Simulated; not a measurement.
# ClFH₂Si (built from SMILES F.[SiH]Cl): a barrier at many levels of theory

Aim: the barrier and energy of one elementary step (Si1–H3 formed, Si1–F4 formed, H3–F4 broken) from LDA up to coupled cluster, on fixed structures, to see where each rung fails.

The runs use an electronic-structure code, Gaussian basis; single points in def2-TZVPP on PBE0-D4/def2-TZVP structures.

Levels: SPW92, PBE-D4, BLYP-D4, r2SCAN-D4, B97M-V, PBE0-D4, B3LYP-D4, r2SCAN0-D4, BHLYP-D4, CAM-B3LYP-D4, wB97X-V, wB97M-V, B2PLYP, PBE-QIDH, RPA on PBE, Hartree-Fock, MP2, CCSD, CCSD(T). The reference is CCSD(T) at the basis limit, from triple and quadruple zeta. Zero-point energies come from PBE0-D4 vibrations.

Cores are frozen in the correlated methods. B3LYP uses VWN-RPA correlation. B2PLYP carries no dispersion term here.

42 further runs of the same task are left out: 42 set aside as unsound or not needed.

## (1) Start, saddle and end, as given

Charge 0, multiplicity 1. The folders r, ts and p hold the start, the saddle and the end; their coordinates stand in the first inputs.

```
  pair  r (Å)  ts (Å)  p (Å)
Si1–H3  2.457   1.669  1.475
Si1–F4  2.263   1.950  1.589
 H3–F4  0.940   1.149  2.485
```

## (2) SPW92/def2-TZVPP

File r/in.yaml:

```yaml
crystal:
  periodic: [false, false, false]
  atoms:
    - {symbol: Si, position_ang: [-0.463821, -0.602366, 0.936786]}
    - {symbol: Cl, position_ang: [1.067826, -1.261920, -0.420336]}
    - {symbol: H, position_ang: [-0.124033, 0.492624, -1.236565]}
    - {symbol: F, position_ang: [-0.862980, 0.833141, -0.765930]}
    - {symbol: H, position_ang: [0.383008, 0.538522, 1.485945]}
basis:
  gaussian: {orbitals: def2-TZVPP}
hamiltonian: {xc: lda}
```

File ts/in.yaml:

```yaml
crystal:
  periodic: [false, false, false]
  atoms:
    - {symbol: Si, position_ang: [-0.290462, -0.348824, 0.340914]}
    - {symbol: Cl, position_ang: [1.365933, -1.525191, 0.034084]}
    - {symbol: H, position_ang: [-1.048374, 0.385831, -0.952252]}
    - {symbol: F, position_ang: [-0.124852, 1.069230, -0.986792]}
    - {symbol: H, position_ang: [0.097754, 0.418954, 1.563946]}
basis:
  gaussian: {orbitals: def2-TZVPP}
hamiltonian: {xc: lda}
```

File p/in.yaml:

```yaml
crystal:
  periodic: [false, false, false]
  atoms:
    - {symbol: Si, position_ang: [-0.095177, 0.066634, 0.032744]}
    - {symbol: Cl, position_ang: [1.173538, -1.516024, -0.138655]}
    - {symbol: H, position_ang: [-1.398818, -0.302171, -0.550840]}
    - {symbol: F, position_ang: [0.494454, 1.288706, -0.794842]}
    - {symbol: H, position_ang: [-0.173996, 0.462854, 1.451493]}
basis:
  gaussian: {orbitals: def2-TZVPP}
hamiltonian: {xc: lda}
```

Each run has its own folder and the same command.

On the command line:

```console
dft run in.yaml --threads 2 --pin off --events-out ev --progress --plain --max-ram 4352MiB
```

After this run come: PBE-D4/def2-TZVPP; BLYP-D4/def2-TZVPP; r2SCAN-D4/def2-TZVPP; B97M-V/def2-TZVPP; PBE0-D4/def2-TZVPP; B3LYP-D4/def2-TZVPP; r2SCAN0-D4/def2-TZVPP; BHLYP-D4/def2-TZVPP; CAM-B3LYP-D4/def2-TZVPP; wB97X-V/def2-TZVPP; wB97M-V/def2-TZVPP; B2PLYP/def2-TZVPP; PBE-QIDH/def2-TZVPP; RPA on PBE/def2-TZVPP; CCSD(T)/def2-TZVPP; MP2/def2-QZVPP; Vibrations of the start structure; Vibrations of the end structure.

Before running it: what results should come out? Wanted: barrier, CCSD(T)/CBS; reverse barrier, CCSD(T)/CBS; step energy, CCSD(T)/CBS; barrier with zero-point energy; step energy with zero-point energy; imaginary mode at the saddle; largest T1 diagnostic.

As calculated:

| quantity | value |
| --- | --- |
| barrier, CCSD(T)/CBS | 0.744 eV |
| reverse barrier, CCSD(T)/CBS | 3.974 eV |
| step energy, CCSD(T)/CBS | -3.230 eV |
| barrier with zero-point energy | 0.645 eV |
| step energy with zero-point energy | -3.198 eV |
| imaginary mode at the saddle | 1235i cm⁻¹ |
| largest T1 diagnostic | 0.014 |

In words: Among the functionals wB97M-V lands nearest to CCSD(T)/CBS (+0.012 eV) and SPW92 farthest (-0.432 eV). By rung, the mean size of the error is: LDA 0.432, GGA 0.268, meta-GGA 0.207, hybrid 0.119, range-separated hybrid 0.048, double hybrid 0.056 eV. PBE-D4 gives a barrier 0.317 eV too low, outside chemical accuracy (1 kcal/mol, 0.043 eV). Every functional without exact exchange puts the barrier too low, the usual mark of self-interaction error, which favours the spread-out density of a saddle. The barrier rises with the share of exact exchange, from BLYP-D4 through B3LYP-D4 to BHLYP-D4 (-0.219, -0.088, +0.121 eV). Hartree-Fock, with no correlation, is off by +0.491 eV. Zero-point motion lowers the barrier by 0.098 eV. The restricted Hartree–Fock reference is unstable towards an unrestricted one at one or more of these structures.

Run times: 98 of the runs behind this (inputs of 2 to 5 atoms) took 0.1 to 47 s of wall time each (median 1.3 s), on 2 threads (processor not recorded). Of these: CCSD(T)/def2-QZVPP (2 atoms), 0.6 s; BHLYP-D4/def2-TZVPP (5 runs, 2 to 5 atoms), 0.15 to 1.3 s each; CAM-B3LYP-D4/def2-TZVPP (5 runs, 2 to 5 atoms), 0.2 to 1.4 s each; wB97X-V/def2-TZVPP (5 runs, 2 to 5 atoms), 0.35 to 3.8 s each; MP2/def2-QZVPP (4 runs, 3 to 5 atoms), 1.6 to 5.5 s each; PBE0-D4/def2-TZVP (2 runs, 5 atoms), 12 to 47 s each. The times give a sense of scale, and aren't a controlled comparison. The program was a development build.
